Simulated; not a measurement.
Input (RI-MP2/def2-QZVPP): A basis named .json is the Basis Set Exchange file of that set.

Input:
```yaml
crystal:
  periodic: [false, false, false]
  atoms:
    - {symbol: C, position_ang: [-0.16649132, 0.77560483, 0.01113563]}
    - {symbol: O, position_ang: [-0.09158675, -0.73334912, -0.01012874]}
    - {symbol: H, position_ang: [0.83810554, -1.00422090, -0.01541851]}
    - {symbol: H, position_ang: [0.44817495, 1.09642783, 0.89008978]}
    - {symbol: H, position_ang: [0.44536144, 1.12095706, -0.86045513]}
basis:
  gaussian:
    orbitals: def2-QZVPP.json
    fitting: {mean_field: def2-universal-jkfit, correlation: def2-QZVPP-RIFIT.json}
total_charge: -1
magnetization: {spin_polarized: false}
correlation: {method: mp2, electrons: outside_noble_gas}
```

End of the output:

```
Functional definition: HF
integrals: 0.12 GiB planned
206 factors; integrals over basis functions are off by at most 1.8e0 eV
mean field: 0.31 GiB planned
mean field evaluation 1: about -3111.8250 eV, gradient 2.1e1 eV
mean field evaluation 2: about -3112.8630 eV, gradient 1.0e1 eV
mean field evaluation 4: about -3113.0778 eV, gradient 8.8e-1 eV
mean field evaluation 8: about -3113.0867 eV, gradient 2.0e-6 eV
mean field -3113.08670847 eV, -114.4038264103 hartree, gradient 2.0e-6 eV, S^2 0.000000; 0 other end points of the search recorded, 0 dependent functions left out
2 core orbitals not correlated
450 factors; their error is unknown
reference -3113.08670847 eV, -114.4038264103 hartree; 7, 7 occupied and 195, 195 virtual orbitals, 450 factors
second order -12.88500252 eV of doubles, -0.00000000 eV of singles
Total energy: -3125.97171099 eV, -114.8773415190 hartree
```
